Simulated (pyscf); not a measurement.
## Routes from H₂N–SiH₂–NH₂ (SMILES N[SiH2]N) + HF (SMILES F)

Candidate steps break at most two bonds and form at most two. Each was searched with GFN2-xTB (tblite) first. Structures and frequencies: ωB97X-D3(BJ)/def2-SVP in PySCF. Energies: ωB97M-D3(BJ)/def2-TZVP, kcal/mol, from the separated reactants, singlet surface; ΔG‡ with ideal gas, 1 atm, RRHO with modes under 100 cm⁻¹ raised to 100, one conformer, R ln 2 for chiral ones without a mode under 150 cm⁻¹.

```json
[
 {"products": "NH₃ + H₂N–SiH₂–F", "type": "four-centre exchange", "ΔE‡": "5.1", "ΔE": "-23.4", "ΔG‡ 298 K": "15.5", "ΔG‡ 900 K": "37.7", "ν‡ (cm⁻¹)": "667i"},
 {"products": "H₂N–SiH(NH₂)–F + H₂", "type": "four-centre exchange", "ΔE‡": "24.3", "ΔE": "-36.1", "ΔG‡ 298 K": "33.5", "ΔG‡ 900 K": "54.6", "ν‡ (cm⁻¹)": "1012i"}
]
```

Row 1: On the reactant side the descent ends in a bound adduct, 10.4 kcal/mol under the separated species and 15.6 kcal/mol under the saddle at ωB97X-D3(BJ)/def2-TZVP. On the product side the descent ends in an adduct with a N–Si contact, 12.4 kcal/mol over the separated species and 15.5 kcal/mol under the saddle at ωB97X-D3(BJ)/def2-TZVP. 

Plain bond fissions and candidates not yet searched are not listed, and one of them may be faster. Each barrier is that of the saddle found; lower ones may exist.
